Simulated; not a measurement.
# Nudged elastic band run: CH₅BF

The input (input.yaml):

```yaml
crystal:
  periodic: [false, false, false]
  atoms:
    - { symbol: B, position_ang: [-0.07694, -0.113062, -0.707255] }
    - { symbol: F, position_ang: [-0.195118, -0.60171, 0.505328] }
    - { symbol: H, position_ang: [1.024177, 0.062861, -1.140963] }
    - { symbol: H, position_ang: [-1.079775, 0.12952, -1.31416] }
    - { symbol: C, position_ang: [0.081927, 0.130877, 4.236256] }
    - { symbol: H, position_ang: [-0.070014, -0.18526, 3.214383] }
    - { symbol: H, position_ang: [0.981609, -0.154848, 4.762949] }
    - { symbol: H, position_ang: [-0.665766, 0.73152, 4.734963] }
magnetization:
  spin_polarized: true
  initial_magnetization: 1
basis:
  gaussian: { orbitals: def2-SVP }
hamiltonian:
  xc: hf
neb:
  order_check: false
  images: 7
  f_tol: 0.05
  max_iterations: 60
  final_atoms:
    - { symbol: B, position_ang: [0.00476648, 0.51586219, -0.19330562] }
    - { symbol: F, position_ang: [0.01522832, -0.68938436, 1.91685151] }
    - { symbol: H, position_ang: [1.06919346, 0.0846314, -0.51885682] }
    - { symbol: H, position_ang: [-1.07477631, 0.10278074, -0.49217964] }
    - { symbol: C, position_ang: [-0.00068309, -0.11327797, 3.15575815] }
    - { symbol: H, position_ang: [-0.56899093, -0.75247444, 3.82787679] }
    - { symbol: H, position_ang: [1.02290079, -0.01434465, 3.51028994] }
    - { symbol: H, position_ang: [-0.46753872, 0.86610507, 3.08506669] }
  initial_path:
    images:
      - { positions_ang: [[-0.07694, -0.113062, -0.707255], [-0.195118, -0.60171, 0.505328], [1.024177, 0.062861, -1.140963], [-1.079775, 0.12952, -1.31416], [0.081927, 0.130877, 4.236256], [-0.070014, -0.18526, 3.214383], [0.981609, -0.154848, 4.762949], [-0.665766, 0.73152, 4.734963]] }
      - { positions_ang: [[-0.05581199, -0.07726993, -0.53037374], [-0.14610924, -0.45037076, 0.77150424], [1.02814766, 0.06538404, -1.00315235], [-1.06479909, 0.09896864, -1.13550995], [0.05994719, 0.09220187, 3.9771387], [-0.1886257, -0.37094486, 3.29899213], [0.99587479, -0.127673, 4.46581058], [-0.62852361, 0.769602, 4.4470914]] }
      - { positions_ang: [[-0.03468398, -0.04147786, -0.35349248], [-0.09710047, -0.29903151, 1.03768048], [1.03211832, 0.06790709, -0.8653417], [-1.04982318, 0.06841727, -0.95685991], [0.03796737, 0.05352674, 3.71802141], [-0.3072374, -0.55662973, 3.38360125], [1.01014058, -0.10049801, 4.16867216], [-0.59128123, 0.807684, 4.15921979]] }
      - { positions_ang: [[-0.01355598, -0.00568579, -0.17661122], [-0.04809171, -0.14769227, 1.30385672], [1.03608898, 0.07043013, -0.72753105], [-1.03484727, 0.03786591, -0.77820986], [0.01598756, 0.01485162, 3.45890411], [-0.42584911, -0.74231459, 3.46821038], [1.02440637, -0.07332301, 3.87153374], [-0.55403884, 0.845766, 3.87134819]] }
      - { positions_ang: [[0.00757203, 0.03010629, 0.00027004], [0.00091705, 0.00364698, 1.57003296], [1.04005965, 0.07295318, -0.5897204], [-1.01987136, 0.00731454, -0.59955982], [-0.00599226, -0.02382351, 3.19978681], [-0.54446081, -0.92799945, 3.55281951], [1.03867216, -0.04614801, 3.57439531], [-0.51679645, 0.88384799, 3.58347658]] }
      - { positions_ang: [[0.00687064, 0.15154526, -0.04812387], [0.00449487, -0.16961086, 1.6567376], [1.0473431, 0.07587273, -0.5720045], [-1.0335976, 0.03118109, -0.57271477], [-0.00466497, -0.04618713, 3.18877965], [-0.55059334, -0.8841182, 3.62158383], [1.03472931, -0.03819717, 3.55836897], [-0.50448202, 0.87941226, 3.45887411]] }
      - { positions_ang: [[0.00616926, 0.27298424, -0.09651779], [0.00807268, -0.34286869, 1.74344223], [1.05462655, 0.07879229, -0.55428861], [-1.04732383, 0.05504764, -0.54586973], [-0.00333767, -0.06855074, 3.17777248], [-0.55672587, -0.84023694, 3.69034815], [1.03078647, -0.03024633, 3.54234263], [-0.49216759, 0.87497653, 3.33427164]] }
      - { positions_ang: [[0.00546787, 0.39442322, -0.1449117], [0.0116505, -0.51612652, 1.83014687], [1.06191, 0.08171185, -0.53657271], [-1.06105007, 0.07891419, -0.51902468], [-0.00201038, -0.09091435, 3.16676532], [-0.5628584, -0.79635569, 3.75911247], [1.02684363, -0.02229549, 3.52631628], [-0.47985315, 0.8705408, 3.20966916]] }
      - { positions_ang: [[0.00476648, 0.51586219, -0.19330562], [0.01522832, -0.68938436, 1.91685151], [1.06919346, 0.0846314, -0.51885682], [-1.07477631, 0.10278074, -0.49217964], [-0.00068309, -0.11327797, 3.15575815], [-0.56899093, -0.75247444, 3.82787679], [1.02290079, -0.01434465, 3.51028994], [-0.46753872, 0.86610507, 3.08506669]] }
```

Command:

```bash
$ dft run input.yaml --threads 1 --pin off --max-ram 2048MiB --backend cpu --events-out ev --progress --plain --runs-dir out
```

Output, in part (warnings, iteration lines):

```
NEB end point (image 0): max|allowed force component| = 2.933e-2 eV/Å (the criterion of neb.relax_end_points is 1.000e-2)
NEB end point (image 8): max|allowed force component| = 1.453e-2 eV/Å (the criterion of neb.relax_end_points is 1.000e-2)
NEB iter   1: max|band force component| = 2.367e1 eV/Å  barrier→ = 4.4450 eV  barrier← = 1.9639 eV  Δτ_max = 0.2000 Å  (529 SCF iters)
NEB iter   2: max|band force component| = 3.668e0 eV/Å  barrier→ = 4.3464 eV  barrier← = 1.8653 eV  Δτ_max = 0.1979 Å  (360 SCF iters)
NEB iter   3: max|band force component| = 3.073e0 eV/Å  barrier→ = 3.5130 eV  barrier← = 1.0320 eV  Δτ_max = 0.2000 Å  (329 SCF iters)
NEB iter   4: max|band force component| = 2.663e0 eV/Å  barrier→ = 3.2241 eV  barrier← = 0.7430 eV  Δτ_max = 0.1976 Å  (295 SCF iters)
NEB iter   5: max|band force component| = 1.513e0 eV/Å  barrier→ = 3.0027 eV  barrier← = 0.5216 eV  Δτ_max = 0.1993 Å  (293 SCF iters)
NEB iter   6: max|band force component| = 2.479e0 eV/Å  barrier→ = 3.1035 eV  barrier← = 0.6225 eV  Δτ_max = 0.0996 Å  (307 SCF iters)
NEB iter   7: max|band force component| = 1.211e0 eV/Å  barrier→ = 2.9939 eV  barrier← = 0.5128 eV  Δτ_max = 0.1995 Å  (302 SCF iters)
NEB iter   8: max|band force component| = 9.941e-1 eV/Å  barrier→ = 2.6948 eV  barrier← = 0.2137 eV  Δτ_max = 0.1002 Å  (286 SCF iters)
NEB iter   9: max|band force component| = 8.477e-1 eV/Å  barrier→ = 2.6748 eV  barrier← = 0.1937 eV  Δτ_max = 0.1987 Å  (298 SCF iters)
NEB iter  10: max|band force component| = 4.348e0 eV/Å  barrier→ = 2.6476 eV  barrier← = 0.1665 eV  Δτ_max = 0.1028 Å  (299 SCF iters)
NEB iter  11: max|band force component| = 1.896e0 eV/Å  barrier→ = 2.6528 eV  barrier← = 0.1717 eV  Δτ_max = 0.2000 Å  (310 SCF iters)
NEB iter  12: max|band force component| = 3.320e0 eV/Å  barrier→ = 2.6131 eV  barrier← = 0.1320 eV  Δτ_max = 0.1016 Å  (301 SCF iters)
NEB iter  13: max|band force component| = 4.167e0 eV/Å  barrier→ = 2.6200 eV  barrier← = 0.1389 eV  Δτ_max = 0.0503 Å  (299 SCF iters)
NEB iter  14: max|band force component| = 2.974e0 eV/Å  barrier→ = 2.6278 eV  barrier← = 0.1468 eV  Δτ_max = 0.1009 Å  (309 SCF iters)
NEB iter  15: max|band force component| = 1.335e0 eV/Å  barrier→ = 2.6337 eV  barrier← = 0.1526 eV  Δτ_max = 0.2000 Å  (312 SCF iters)
NEB iter  16: max|band force component| = 4.907e0 eV/Å  barrier→ = 2.5978 eV  barrier← = 0.1168 eV  Δτ_max = 0.1000 Å  (307 SCF iters)
NEB iter  17: max|band force component| = 2.064e0 eV/Å  barrier→ = 2.5638 eV  barrier← = 0.0827 eV  Δτ_max = 0.2000 Å  (302 SCF iters)
NEB iter  18: max|band force component| = 4.287e0 eV/Å  barrier→ = 2.6050 eV  barrier← = 0.1240 eV  Δτ_max = 0.1044 Å  (299 SCF iters)
NEB iter  19: max|band force component| = 4.403e0 eV/Å  barrier→ = 2.6431 eV  barrier← = 0.1621 eV  Δτ_max = 0.0501 Å  (302 SCF iters)
NEB iter  20: max|band force component| = 1.534e0 eV/Å  barrier→ = 2.6473 eV  barrier← = 0.1662 eV  Δτ_max = 0.1002 Å  (295 SCF iters)
NEB iter  21: max|band force component| = 1.483e0 eV/Å  barrier→ = 2.6297 eV  barrier← = 0.1486 eV  Δτ_max = 0.1000 Å  (291 SCF iters)
NEB iter  22: max|band force component| = 1.462e0 eV/Å  barrier→ = 2.6215 eV  barrier← = 0.1405 eV  Δτ_max = 0.1016 Å  (290 SCF iters)
NEB iter  23: max|band force component| = 1.529e0 eV/Å  barrier→ = 2.6306 eV  barrier← = 0.1495 eV  Δτ_max = 0.1006 Å  (286 SCF iters)
NEB iter  24: max|band force component| = 1.382e0 eV/Å  barrier→ = 2.6018 eV  barrier← = 0.1207 eV  Δτ_max = 0.1039 Å  (286 SCF iters)
NEB iter  25: max|band force component| = 1.766e0 eV/Å  barrier→ = 2.5716 eV  barrier← = 0.0906 eV  Δτ_max = 0.0509 Å  (290 SCF iters)
NEB iter  26: max|band force component| = 1.159e0 eV/Å  barrier→ = 2.5575 eV  barrier← = 0.0765 eV  Δτ_max = 0.1005 Å  (297 SCF iters)
NEB iter  27: max|band force component| = 1.164e0 eV/Å  barrier→ = 2.5410 eV  barrier← = 0.0600 eV  Δτ_max = 0.2000 Å  (304 SCF iters)
NEB iter  28: max|band force component| = 5.782e0 eV/Å  barrier→ = 2.5300 eV  barrier← = 0.0489 eV  Δτ_max = 0.1007 Å  (307 SCF iters)
NEB iter  29: max|band force component| = 1.190e0 eV/Å  barrier→ = 2.5283 eV  barrier← = 0.0472 eV  Δτ_max = 0.1992 Å  (304 SCF iters)
NEB iter  30: max|band force component| = 3.766e0 eV/Å  barrier→ = 2.5351 eV  barrier← = 0.0540 eV  Δτ_max = 0.1048 Å  (304 SCF iters)
NEB iter  31: max|band force component| = 2.360e0 eV/Å  barrier→ = 2.5242 eV  barrier← = 0.0432 eV  Δτ_max = 0.2000 Å  (290 SCF iters)
NEB iter  32: max|band force component| = 2.131e0 eV/Å  barrier→ = 2.5318 eV  barrier← = 0.0508 eV  Δτ_max = 0.2000 Å  (290 SCF iters)
NEB iter  33: max|band force component| = 3.731e0 eV/Å  barrier→ = 2.5763 eV  barrier← = 0.0952 eV  Δτ_max = 0.1013 Å  (292 SCF iters)
NEB iter  34: max|band force component| = 1.420e0 eV/Å  barrier→ = 2.5890 eV  barrier← = 0.1080 eV  Δτ_max = 0.1999 Å  (300 SCF iters)
NEB iter  35: max|band force component| = 2.032e0 eV/Å  barrier→ = 2.6474 eV  barrier← = 0.1663 eV  Δτ_max = 0.1027 Å  (288 SCF iters)
NEB iter  36: max|band force component| = 1.691e0 eV/Å  barrier→ = 2.6738 eV  barrier← = 0.1928 eV  Δτ_max = 0.1033 Å  (287 SCF iters)
NEB iter  37: max|band force component| = 2.159e0 eV/Å  barrier→ = 2.7105 eV  barrier← = 0.2295 eV  Δτ_max = 0.0501 Å  (287 SCF iters)
NEB iter  38: max|band force component| = 1.557e0 eV/Å  barrier→ = 2.7011 eV  barrier← = 0.2200 eV  Δτ_max = 0.0500 Å  (297 SCF iters)
NEB iter  39: max|band force component| = 1.479e0 eV/Å  barrier→ = 2.6653 eV  barrier← = 0.1843 eV  Δτ_max = 0.1009 Å  (294 SCF iters)
NEB iter  40: max|band force component| = 6.642e0 eV/Å  barrier→ = 2.6392 eV  barrier← = 0.1581 eV  Δτ_max = 0.0503 Å  (287 SCF iters)
NEB iter  41: max|band force component| = 2.396e0 eV/Å  barrier→ = 2.6477 eV  barrier← = 0.1667 eV  Δτ_max = 0.1003 Å  (284 SCF iters)
NEB iter  42: max|band force component| = 1.367e0 eV/Å  barrier→ = 2.6653 eV  barrier← = 0.1842 eV  Δτ_max = 0.2000 Å  (289 SCF iters)
NEB iter  43: max|band force component| = 1.344e0 eV/Å  barrier→ = 2.6792 eV  barrier← = 0.1981 eV  Δτ_max = 0.1030 Å  (300 SCF iters)
NEB iter  44: max|band force component| = 1.487e0 eV/Å  barrier→ = 2.6769 eV  barrier← = 0.1959 eV  Δτ_max = 0.1999 Å  (310 SCF iters)
NEB iter  45: max|band force component| = 2.660e0 eV/Å  barrier→ = 2.6621 eV  barrier← = 0.1810 eV  Δτ_max = 0.1047 Å  (298 SCF iters)
NEB iter  46: max|band force component| = 1.642e0 eV/Å  barrier→ = 2.6470 eV  barrier← = 0.1659 eV  Δτ_max = 0.1009 Å  (286 SCF iters)
NEB iter  47: max|band force component| = 1.143e0 eV/Å  barrier→ = 2.6545 eV  barrier← = 0.1734 eV  Δτ_max = 0.2000 Å  (303 SCF iters)
NEB iter  48: max|band force component| = 1.227e0 eV/Å  barrier→ = 2.6721 eV  barrier← = 0.1910 eV  Δτ_max = 0.2000 Å  (280 SCF iters)
NEB iter  49: max|band force component| = 2.005e0 eV/Å  barrier→ = 2.6690 eV  barrier← = 0.1879 eV  Δτ_max = 0.1001 Å  (297 SCF iters)
NEB iter  50: max|band force component| = 1.143e0 eV/Å  barrier→ = 2.6461 eV  barrier← = 0.1651 eV  Δτ_max = 0.1992 Å  (271 SCF iters)
NEB iter  51: max|band force component| = 1.624e0 eV/Å  barrier→ = 2.6436 eV  barrier← = 0.1625 eV  Δτ_max = 0.1001 Å  (272 SCF iters)
NEB iter  52: max|band force component| = 1.596e0 eV/Å  barrier→ = 2.6522 eV  barrier← = 0.1712 eV  Δτ_max = 0.0996 Å  (271 SCF iters)
NEB iter  53: max|band force component| = 2.278e0 eV/Å  barrier→ = 2.6610 eV  barrier← = 0.1799 eV  Δτ_max = 0.0508 Å  (277 SCF iters)
NEB iter  54: max|band force component| = 1.764e0 eV/Å  barrier→ = 2.6630 eV  barrier← = 0.1819 eV  Δτ_max = 0.1005 Å  (278 SCF iters)
NEB iter  55: max|band force component| = 2.054e0 eV/Å  barrier→ = 2.6643 eV  barrier← = 0.1832 eV  Δτ_max = 0.0509 Å  (270 SCF iters)
NEB iter  56: max|band force component| = 1.734e0 eV/Å  barrier→ = 2.6632 eV  barrier← = 0.1821 eV  Δτ_max = 0.0500 Å  (281 SCF iters)
NEB iter  57: max|band force component| = 1.696e0 eV/Å  barrier→ = 2.6609 eV  barrier← = 0.1798 eV  Δτ_max = 0.0503 Å  (278 SCF iters)
NEB iter  58: max|band force component| = 1.761e0 eV/Å  barrier→ = 2.6593 eV  barrier← = 0.1782 eV  Δτ_max = 0.0251 Å  (281 SCF iters)
NEB iter  59: max|band force component| = 1.628e0 eV/Å  barrier→ = 2.6585 eV  barrier← = 0.1774 eV  Δτ_max = 0.0126 Å  (277 SCF iters)
NEB iter  60: max|band force component| = 1.617e0 eV/Å  barrier→ = 2.6582 eV  barrier← = 0.1771 eV  Δτ_max = 0.0250 Å  (243 SCF iters)
Error: NEB band did not converge after 60 iterations: max|band force component| = 1.62e0 eV/Å (threshold 5.0e-2); raise `neb.max_iterations` in a new run, which can start from the last band evaluated (`neb.initial_path`, with `crystal.atoms` and `neb.final_atoms` set to its first and last images), …
```

The run ended unconverged. The band didn't meet its force threshold, so its energies are provisional: the largest band force was still 1.62 eV/Å, and over the last iterations the top stayed at 2.66 eV. Neighbouring images lie up to 2.9 Å apart, so the band is torn or far too coarse.

Final band (atoms are numbered from 1 in the order of the input):

| image | path coordinate (Å) | energy (eV) | B1–F2 (Å) | F2–C5 (Å) |
| --- | --- | --- | --- | --- |
| 0 | 0.00 | 0.00 | 1.31 | 3.81 |
| 1 | 2.91 | -0.01 | 1.31 | 3.74 |
| 2 | 5.83 | 0.00 | 1.31 | 3.71 |
| 3 | 8.76 | 0.02 | 1.31 | 3.63 |
| 4 | 11.69 | 2.66 | 3.84 | 1.38 |
| 5 | 14.29 | 2.51 | 2.60 | 1.36 |
| 6 | 16.89 | 2.48 | 2.42 | 1.37 |
| 7 | 19.49 | 2.48 | 2.42 | 1.37 |
| 8 | 22.09 | 2.48 | 2.43 | 1.37 |

Time of the run: 7.6 min on 1 thread of AMD EPYC 7R43 64-Core Processor (Zen 3), on a shared host, peak memory 0.15 GiB.
